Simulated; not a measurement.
## A rate constant, worked out

An elementary step of C₂H₄OS, singlet (C₂H₄OS ([CH3][C]([O])[SH]) → C₂H₄OS (C=C(O)S); H–C broken or loosened, H–O formed or tightened). The start structure is the reactant molecule, and the electronic barrier above it is 3.042 eV by CCSD(T) at an estimated basis limit (MP2 extrapolated from triple and quadruple zeta, plus CCSD(T) − MP2 in triple zeta). Program: an electronic-structure code. Basis: def2-TZVPP and def2-QZVPP. Cores are frozen in the correlated methods. Extrapolation: Hartree–Fock as exp(−7.88 √X), correlation as X^−2.97. Harmonic wavenumbers at PBE0-D4/def2-TZVP, in cm⁻¹:

Start: 120, 324, 336, 436, 537, 641, 854, 1005, 1026, 1158, 1375, 1458, 1465, 1821, 2715, 3063, 3139, 3171.

Saddle: 2062i, 327, 371, 448, 509, 600, 783, 853, 941, 1058, 1153, 1281, 1458, 1503, 1943, 2722, 3118, 3212.

(1) Work out the transition-state-theory rate constant at 900 K from these numbers alone (harmonic vibrations; rotation, path degeneracy and anharmonicity left out), and the Wigner tunnelling factor. Use 1 cm⁻¹ = 1.2398 × 10⁻⁴ eV and k_B = 8.617 × 10⁻⁵ eV/K.

T1 diagnostic: at most 0.019.

Results:

(1) Zero-point energies, half the sums: start 24644/2 cm⁻¹ = 1.5277 eV; saddle, real modes only, 22280/2 cm⁻¹ = 1.3812 eV.
Barrier with zero-point energy: 3.042 + 1.3812 − 1.5277 = 2.8955 eV.
k_BT = 0.07756 eV, so the barrier is 37.33 k_BT.
Vibrational partition functions from the zero-point level, ln q = −Σ ln(1 − exp(−hν/k_BT)): start 6.530, saddle 5.109.
k = (k_BT/h) exp(ln q‡ − ln q) exp(−E0/k_BT), with log₁₀(k_BT/h in s⁻¹) = 13.27: log₁₀ k = 13.27 + (-1.421 − 37.33)/2.3026 = -3.56, so k ≈ 3 × 10^(-4) s⁻¹.
Wigner factor: 1 + (hν‡/k_BT)²/24 = 1 + (3.30)²/24 = 1.45. A change of 1 kcal/mol (0.043 eV) in the barrier would change k by a factor of 1.7 at this temperature.

Labels in which every atom is bracketed show which atoms are joined, not bond orders.

For scale, one of the runs: CCSD(T)/def2-TZVPP, 191 basis functions, launched by `dft run in.yaml --threads 2 --pin off --events-out ev --progress --plain --max-ram 4352MiB`. Time: 110 s of wall clock on 2 CPU threads of an Arm Neoverse N1; the host was shared. Peak host memory: 2.1 GiB.
